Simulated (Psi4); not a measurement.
# CH2BN (SMILES BC#N) at EDF1/cc-pCVTZ (density fitting)

Aim: the vertical electron affinity of CH2BN at EDF1/cc-pCVTZ (density fitting), from 2 runs. 

The results are computed with Psi4 1.11.

**1. The structure to begin with**

CH2BN: 5 atoms, total charge 0, spin state singlet. As SMILES, `BC#N`. Geometry: relaxed at PBE0-D4/def2-TZVP.

Bond lengths: B1–C2 1.522 Å, C2–N3 1.154 Å, B1–H4 1.189 Å, B1–H5 1.189 Å. Angles: B1–C2–N3 180.0°, C2–B1–H4 118.9°, C2–B1–H5 118.9°, H4–B1–H5 122.2°.

**2. The charge distribution at EDF1/cc-pCVTZ (density fitting)**

ch2bn.inp reads:

```
memory 1.6 GB

molecule molecule1 {
  0 1
  B     -0.219200     0.441300    -0.341900
  C      0.352700    -0.696700     0.490700
  N      0.786500    -1.559600     1.122200
  H     -0.744300     0.187400    -1.377600
  H     -0.125900     1.554000     0.065300
  no_reorient
  no_com
}

set scf_type mem_df

energy_value, wavefunction = energy("edf1/cc-pCVTZ", return_wfn=True)
oeprop(wavefunction, "MULLIKEN_CHARGES", "MBIS_CHARGES", "ESP_AT_NUCLEI", "QUADRUPOLE", "DIPOLE", title="EDF1")
```

Command:

```sh
$ psi4 -n 1 ch2bn.inp ch2bn.out
```

ch2bn.out:

```text
[...]
  Running in c1 symmetry.
[...]
  Nuclear repulsion =   46.207232349375985
[...]
  Multiplicity = 1
[...]
  Nalpha       = 10
  Nbeta        = 10
[...]
    Number of basis functions: 157
[...]
   @DF-RKS iter   1:  -118.74504864680064   -5.37049e-01   3.90448e-03 DIIS/ADIIS
[...]
   @DF-RKS iter   8:  -118.93323585325555   -2.29132e-07   6.98943e-07 DIIS
[...]
    Orbital Energies [Eh]
    ---------------------
    Doubly Occupied:
       1A    -14.024776     2A     -9.939849     3A     -6.587706
       4A     -0.847071     5A     -0.559631     6A     -0.403891
       7A     -0.370996     8A     -0.338455     9A     -0.327974
      10A     -0.305206
[...]
  @DF-RKS Final Energy:  -118.93323585325555
   => Energetics <=
    Nuclear Repulsion Energy =             46.2072323493759853
    One-Electron Energy =                -250.5792591502954565
    Two-Electron Energy =                 102.5256681442815108
    DFT Exchange-Correlation Energy =     -17.0868771966175999
    Empirical Dispersion Energy =           0.0000000000000000
    VV10 Nonlocal Energy =                  0.0000000000000000
    Total Energy =                       -118.9332358532555531
[...]
 Multipole Moments:
 ------------------------------------------------------------------------------------
     Multipole            Electronic (a.u.)      Nuclear  (a.u.)        Total (a.u.)
 ------------------------------------------------------------------------------------
 L = 1.  Multiply by 2.5417464519 to convert [e a0] to [Debye]
 Dipole X            :        -11.0616547           10.6873461           -0.3743086
 Dipole Y            :         21.8142847          -21.0695014            0.7447833
 Dipole Z            :        -15.2428535           14.6979119           -0.5449416
 Magnitude           :                                                    0.9958767
 L = 2.  Multiply by 1.3450342976 to convert [e a0^2] to [Debye ang]
 Quadrupole XX       :        -34.3752134           21.0212016          -13.3540118
 Quadrupole XY       :         40.2716479          -38.8515054            1.4201425
[...]
  Mulliken Charges: (a.u.)
   Center  Symbol    Alpha    Beta     Spin     Total
       1     B     2.46318  2.46318  0.00000  0.07364
       2     C     3.01596  3.01596  0.00000 -0.03193
       3     N     3.55320  3.55320  0.00000 -0.10640
       4     H     0.48383  0.48383  0.00000  0.03235
       5     H     0.48383  0.48383  0.00000  0.03235
   Total alpha = 10.00000, Total beta = 10.00000, Total charge = -0.00000
[...]
```

Run time: 7.8 s. Hardware: 1 thread of Intel Xeon Platinum 8488C (Sapphire Rapids), shared host; peak memory 0.62 GiB.

Atomic charges (e):

```tsv
atom	MBIS	Mulliken
B1	+0.546	+0.074
C2	-0.011	-0.032
N3	-0.249	-0.106
H4	-0.143	+0.032
H5	-0.143	+0.032
```

**3. The doublet anion**

calc.in reads:

```
memory 1600 MB

molecule m {
  -1 2
  B     -0.219200     0.441300    -0.341900
  C      0.352700    -0.696700     0.490700
  N      0.786500    -1.559600     1.122200
  H     -0.744300     0.187400    -1.377600
  H     -0.125900     1.554000     0.065300
  no_reorient
  no_com
}

set globals {
  reference uks
  scf_type mem_df
}

E, wfn = energy("edf1/cc-pCVTZ", return_wfn=True)
oeprop(wfn, "MULLIKEN_CHARGES", "MBIS_CHARGES", "ESP_AT_NUCLEI", "QUADRUPOLE", "DIPOLE")
print_variables()
```

Command:

```sh
$ psi4 -i calc.in -o calc.out -n 1
```

calc.out (excerpt; [...] marks lines left out):

```text
[...]
  Running in c1 symmetry.
[...]
  Nuclear repulsion =   46.207232349375985
[...]
  Multiplicity = 2
[...]
  Nalpha       = 11
  Nbeta        = 10
[...]
    Number of basis functions: 157
[...]
   @DF-UKS iter   1:  -118.59286439794801   -3.84865e-01   5.13766e-03 ADIIS/DIIS
[...]
   @DF-UKS iter   9:  -118.97051407390200   -2.95283e-07   8.10378e-07 DIIS
[...]
   @S^2 Observed:                7.546873555E-01
[...]
  @DF-UKS Final Energy:  -118.97051407390200
   => Energetics <=
    Nuclear Repulsion Energy =             46.2072323493759853
    One-Electron Energy =                -255.7745957872497797
    Two-Electron Energy =                 107.9370560757245983
    DFT Exchange-Correlation Energy =     -17.3402067117528134
    Empirical Dispersion Energy =           0.0000000000000000
    VV10 Nonlocal Energy =                  0.0000000000000000
    Total Energy =                       -118.9705140739019953
[...]
 Multipole Moments:
 ------------------------------------------------------------------------------------
     Multipole            Electronic (a.u.)      Nuclear  (a.u.)        Total (a.u.)
 ------------------------------------------------------------------------------------
 L = 1.  Multiply by 2.5417464519 to convert [e a0] to [Debye]
 Dipole X            :        -11.0917023           10.6873461           -0.4043562
 Dipole Y            :         21.8643086          -21.0695014            0.7948072
 Dipole Z            :        -15.2434774           14.6979119           -0.5455655
 Magnitude           :                                                    1.0454014
 L = 2.  Multiply by 1.3450342976 to convert [e a0^2] to [Debye ang]
 Quadrupole XX       :        -39.6295023           21.0212016          -18.6083007
 Quadrupole XY       :         41.7078339          -38.8515054            2.8563285
[...]
  Mulliken Charges: (a.u.)
   Center  Symbol    Alpha    Beta     Spin     Total
       1     B     3.16235  2.21922  0.94313 -0.38156
       2     C     2.98847  3.06987 -0.08140 -0.05834
       3     N     3.78345  3.53142  0.25203 -0.31487
       4     H     0.53287  0.58975 -0.05688 -0.12263
       5     H     0.53286  0.58974 -0.05688 -0.12260
   Total alpha = 11.00000, Total beta = 10.00000, Total charge = -1.00000
[...]
```

Wall time 10 s (1 thread of Intel Xeon Platinum 8488C (Sapphire Rapids), shared host); peak memory 0.63 GiB.

Atomic charges (e):

```tsv
atom	MBIS	Mulliken
B1	-0.467	-0.382
C2	+0.232	-0.058
N3	-0.599	-0.315
H4	-0.083	-0.123
H5	-0.083	-0.123
```

**4. What came out**

Level: EDF1/cc-pCVTZ (density fitting).

| quantity | value |
| --- | --- |
| singlet CH2BN: total energy | -118.93324 Eh |
| singlet CH2BN: dipole moment | 2.53 D |
| singlet CH2BN: HOMO energy | -8.31 eV |
| singlet CH2BN: LUMO energy | -4.15 eV |
| singlet CH2BN: HOMO–LUMO gap | 4.16 eV |
| doublet anion: total energy | -118.97051 Eh |
| doublet anion: HOMO energy (highest over α and β) | 2.17 eV |
| doublet anion: LUMO energy (lowest over α and β) | 3.50 eV |
| doublet anion: ⟨S²⟩ | 0.755 |
| vertical electron affinity (to the doublet anion) | 1.014 eV |

In words: At fixed nuclei the extra electron is bound by 1.01 eV (98 kJ/mol). The basis has no diffuse functions, so the error can be as large as this value. The HOMO (doublet anion) lies at positive energy, 2.17 eV, as semi-local functionals often give for anions; only total energies tell whether the electron is bound.
